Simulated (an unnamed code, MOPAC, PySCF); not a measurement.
Complex: NH3 (SMILES N) (first 4 atoms) with NH3 (SMILES N); geometry from B3LYP-D3(BJ)/def2-TZVP, rigid monomers moved along the line of their centres of mass till H2···N5 is 4.03 Å.
(charge 0, multiplicity 1):
```xyz
8

N     -0.2029    -0.0362     0.2507
H      0.0198     0.1317     1.2308
H      0.6132    -0.4550    -0.1813
H     -0.3397     0.8660    -0.1911
N     -0.0548     0.1060     5.2558
H     -0.8773    -0.4842     5.1989
H      0.6449    -0.3955     5.7908
H     -0.3079     0.9331     5.7841
```

Counterpoise-corrected where a basis set is named; no monomer relaxation. Rows marked so take none.

Correlated levels freeze the cores. CBS(a, b) extrapolates the correlation energy as X⁻³ and adds the Hartree–Fock energy of set b. Rows in 3-21G, 6-311+G**, 6-31G*, STO-3G carry no dispersion term and start afresh at each structure (6-31G* with six Cartesian d functions). MP2/6-31G* freezes PySCF's default core. The state reached by AM1, PM6, PM7 isn't checked; PM7 holds dispersion and hydrogen-bond terms.

Codes used: unnamed code (Gaussian basis) for Hartree–Fock, density functionals and correlated methods; MOPAC for AM1, PM6, PM7 (differences of heats of formation); PySCF for 3-21G rows, 6-311+G** rows, 6-31G* rows, STO-3G rows, the dispersion terms. Values without a source in brackets are computed.

Other levels give for the interaction energy: PBE/def2-TZVPPD -29.6; B3LYP/def2-TZVPPD -24.6; B3LYP-D3(BJ)/def2-TZVPPD -29.0; wB97M-V/def2-TZVPPD -31.2; CCSD(T)/CBS(aug-cc-pVDZ, aug-cc-pVTZ) -31.1 meV.

Common cheap choices:

| level | interaction energy (meV) | less -31.1 (CCSD(T)/CBS(aug-cc-pVDZ, aug-cc-pVTZ)) |
|---|---|---|
| AM1 | -17.4 | 13.7 |
| PM6 | -29.1 | 1.9 |
| PM7 | -81.4 | -50.3 |
| HF/STO-3G (no counterpoise) | -20.7 | 10.3 |
| HF/3-21G (no counterpoise) | -35.9 | -4.8 |
| HF/6-31G* | -32.4 | -1.4 |
| B3LYP/6-311+G** (no counterpoise) | -31.3 | -0.2 |
| MP2/6-31G* (no counterpoise) | -39.1 | -8.0 |

The unnamed code is an electronic-structure program.
